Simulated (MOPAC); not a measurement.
# C6H12 (cis-3-Methyl-2-pentene) at MNDOD

Aim: the vertical ionisation energy of C6H12 (cis-3-Methyl-2-pentene) at MNDOD, from 2 runs. 

Program for the calculation: MOPAC 23.2.5.

10 further runs of the same task are left out: 10 set aside as unsound or not needed.

## (1) The molecule

C6H12: 18 atoms, total charge 0, spin state singlet. As SMILES, `C/C=C(/C)CC`. Geometry: optimised at MNDOD. This is one conformer, not always the lowest.

Some bond lengths: C1–C2 1.497 Å, C2–C3 1.356 Å, C3–C4 1.512 Å, C3–C5 1.517 Å, C5–C6 1.533 Å, C1–H7 1.110 Å, C1–H8 1.110 Å, C1–H9 1.110 Å, C2–H10 1.097 Å, C4–H11 1.110 Å, C4–H12 1.109 Å, C4–H13 1.111 Å, C5–H14 1.116 Å, C5–H15 1.115 Å, C6–H16 1.110 Å, C6–H17 1.108 Å. Some angles: C1–C2–C3 129.1°, C2–C3–C4 120.0°, C2–C3–C5 124.3°, C4–C3–C5 115.7°, C3–C5–C6 115.0°, C1–C2–H10 112.2°, C3–C2–H10 118.6°, C2–C1–H7 111.8°, C2–C1–H8 112.0°, C2–C1–H9 110.6°.

## (2) The harmonic vibrations at MNDOD

The input, mol.mop:

```
MNDOD FORCE THERMO(298,398,100) AUX(PRECISION=9) THREADS=1
frequencies of C6H12

C      1.223680 1     1.727674 1     0.959280 1
C      1.353965 1     0.408936 1     0.263030 1
C      0.412188 1    -0.303595 1    -0.402819 1
C      0.780668 1    -1.612685 1    -1.064037 1
C     -1.027679 1     0.140496 1    -0.580480 1
C     -1.992795 1    -0.342974 1     0.508363 1
H      0.915098 1     2.533923 1     0.260980 1
H      0.484709 1     1.689375 1     1.786559 1
H      2.194486 1     2.033094 1     1.402611 1
H      2.372882 1     0.005842 1     0.323973 1
H      0.026655 1    -2.401678 1    -0.863875 1
H      1.756379 1    -2.008010 1    -0.714297 1
H      0.852670 1    -1.483255 1    -2.165119 1
H     -1.405317 1    -0.212552 1    -1.569370 1
H     -1.083921 1     1.252293 1    -0.638476 1
H     -3.014393 1     0.041887 1     0.308877 1
H     -1.694438 1     0.010489 1     1.515408 1
H     -2.055327 1    -1.449097 1     0.544181 1
```

On the command line:

```
$ mopac mol.mop
```

mol.out:

```text
MOPAC v23.2.5
MNDOD CALCULATION RESULTS
[...]
           Empirical Formula: C6 H12  =    18 atoms
      MOLECULAR POINT GROUP   :   C1
[...]
 DIPOLE           X         Y         Z       TOTAL
 POINT-CHG.    -0.086     0.077    -0.045     0.124
 HYBRID         0.032    -0.060     0.040     0.079
 SUM           -0.054     0.017    -0.006     0.057
          GRADIENT NORM =   0.03668
[...]
          ZERO POINT ENERGY     108.349 KCAL/MOL
[...]
 FREQUENCY            78.77         C  5 -- C  6         +14.8% (702.2%)      0.0%
[...]
 FREQUENCY            82.32         C  4 -- H 13         +30.1% (743.7%)      0.6%
[...]
 FREQUENCY          3337.85         C  1 -- H  9         +37.1% ( 59.0%)     97.2%
[...]
 FREQUENCY          3338.85         C  4 -- H 12         +36.3% ( 58.3%)     97.0%
[...]
 FREQUENCY          3345.52         C  6 -- H 17         +36.6% ( 58.6%)     96.8%
[...]
 FREQUENCY          3353.54         C  2 -- H 10         +96.1% ( 98.8%)    100.0%
[...]
   TEMP. (K)   PARTITION FUNCTION   H.O.F.    ENTHALPY  HEAT CAPACITY ENTROPY
                                   KCAL/MOL   CAL/MOLE    CAL/K/MOL  CAL/K/MOL
 298.00  VIB.     0.1983D+03                  3407.5896    21.6145    21.9467
         ROT.     0.1977D+06                   888.3052     2.9809    27.2146
         INT.     0.3920D+08                  4295.8948    24.5954    49.1613
         TRA.     0.7465D+27                  1480.5087     4.9681    39.2018
         TOT.                      -14.474    5776.4035    29.5636    88.3631
 298.00  VIB.     0.1983D+03                  3407.5896    21.6145    21.9467
         ROT.     0.1977D+06                   888.3052     2.9809    27.2146
[...]
           FORCE CONSTANT IN CARTESIAN COORDINATES (Millidynes/A)
    ATOM   CHEMICAL       X               Y               Z
   NUMBER   SYMBOL  FORCE CONSTANT  FORCE CONSTANT  FORCE CONSTANT
      1       C        9.506537        9.104820        8.729003
      2       C       12.219902       12.423603        2.735717
      3       C       11.575481       12.694232        3.221173
      4       C        9.215764        9.254680        8.741592
      5       C        9.216535        9.273801        8.785140
      6       C        9.058516        8.972171        9.058873
      7       H        1.515840        1.821522        4.140015
      8       H        1.526554        1.800383        4.162847
      9       H        1.492821        5.361748        0.692723
     10       H        1.779861        5.513713        0.370381
[...]
 * JOB ENDED NORMALLY *
[...]
```

Wall time 0.2 s (1 thread of Intel Xeon 6975P-C (Granite Rapids), shared host).

## (3) The doublet cation: a single-point energy at MNDOD

The input, calc.mop:

```
MNDOD CHARGE=1 DISP 1SCF DOUBLET UHF AUX(PRECISION=9) THREADS=1
C6H12 energy

C 1.223680 1 1.727674 1 0.959280 1
C 1.353965 1 0.408936 1 0.263030 1
C 0.412188 1 -0.303595 1 -0.402819 1
C 0.780668 1 -1.612685 1 -1.064037 1
C -1.027679 1 0.140496 1 -0.580480 1
C -1.992795 1 -0.342974 1 0.508363 1
H 0.915098 1 2.533923 1 0.260980 1
H 0.484709 1 1.689375 1 1.786559 1
H 2.194486 1 2.033094 1 1.402611 1
H 2.372882 1 0.005842 1 0.323973 1
H 0.026655 1 -2.401678 1 -0.863875 1
H 1.756379 1 -2.008010 1 -0.714297 1
H 0.852670 1 -1.483255 1 -2.165119 1
H -1.405317 1 -0.212552 1 -1.569370 1
H -1.083921 1 1.252293 1 -0.638476 1
H -3.014393 1 0.041887 1 0.308877 1
H -1.694438 1 0.010489 1 1.515408 1
H -2.055327 1 -1.449097 1 0.544181 1
```

On the command line:

```
$ mopac calc.mop
```

calc.out, shortened:

```text
MOPAC v23.2.5
MNDOD CALCULATION RESULTS
[...]
           Empirical Formula: C6 H12  =    18 atoms
      MOLECULAR POINT GROUP   :   C1
[...]
     SCF FIELD WAS ACHIEVED
[...]
                              SUM =        195.53451 KCAL/MOL = FINAL HEAT OF FORMATION
          TOTAL ENERGY            =       -928.97376 EV
          ELECTRONIC ENERGY       =      -4098.86562 EV
          CORE-CORE REPULSION     =       3169.89186 EV
          COSMO AREA              =        146.79 SQUARE ANGSTROMS
          COSMO VOLUME            =        140.24 CUBIC ANGSTROMS
          IONIZATION POTENTIAL    =         16.532403 EV
          ALPHA SOMO LUMO (EV)    =        -16.532 -6.640
          BETA  SOMO LUMO (EV)    =        -17.186 -8.549
          NO. OF ALPHA ELECTRONS  =         18
          NO. OF BETA  ELECTRONS  =         17
          MOLECULAR WEIGHT        =         84.1608         POINT GROUP:  C1
[...]
                             CARTESIAN COORDINATES
   1    C        1.223680000     1.727674000     0.959280000
[...]
              NET ATOMIC CHARGES AND DIPOLE CONTRIBUTIONS
  ATOM NO.   TYPE          CHARGE      No. of ELECS.   s-Pop       p-Pop
    1          C          -0.025697        4.0257     1.21929     2.80640
    2          C           0.167157        3.8328     1.25966     2.57318
    3          C           0.151983        3.8480     1.26104     2.58698
    4          C          -0.020907        4.0209     1.22294     2.79797
    5          C          -0.055795        4.0558     1.22098     2.83481
    6          C           0.028309        3.9717     1.22200     2.74969
    7          H           0.076857        0.9231     0.92314
    8          H           0.077004        0.9230     0.92300
    9          H           0.064469        0.9355     0.93553
   10          H           0.108784        0.8912     0.89122
   11          H           0.076955        0.9230     0.92305
   12          H           0.048755        0.9512     0.95124
[...]
 DIPOLE           X         Y         Z       TOTAL
 POINT-CHG.     2.031     0.282    -0.161     2.057
 HYBRID         0.263    -0.001    -0.101     0.282
 SUM            2.294     0.280    -0.262     2.326
[...]
                    (S**2)  =    0.753614
[...]
 * JOB ENDED NORMALLY *
[...]
```

Wall time 0.04 s (1 thread of Intel Xeon 6975P-C (Granite Rapids), shared host).

## (4) Results

At MNDOD:

```
                                          quantity           value
                   run 2, MNDOD: heat of formation  -14.5 kcal/mol
          run 2, MNDOD: lowest harmonic wavenumber         79 cm⁻¹
         run 2, MNDOD: highest harmonic wavenumber       3354 cm⁻¹
                   run 2, MNDOD: zero-point energy    453.3 kJ/mol
                      doublet cation: total energy    -34.13916 Eh
        doublet cation: HOMO energy (over α and β)       -16.53 eV
        doublet cation: LUMO energy (over α and β)        -8.55 eV
                 doublet cation: heat of formation  195.5 kcal/mol
                              doublet cation: ⟨S²⟩           0.754
vertical ionisation energy (to the doublet cation)        9.107 eV
```

The vertical ionisation energy comes to 9.11 eV (210 kcal/mol). All 48 modes (run 2, MNDOD) are real, so the shape is a minimum at this level.
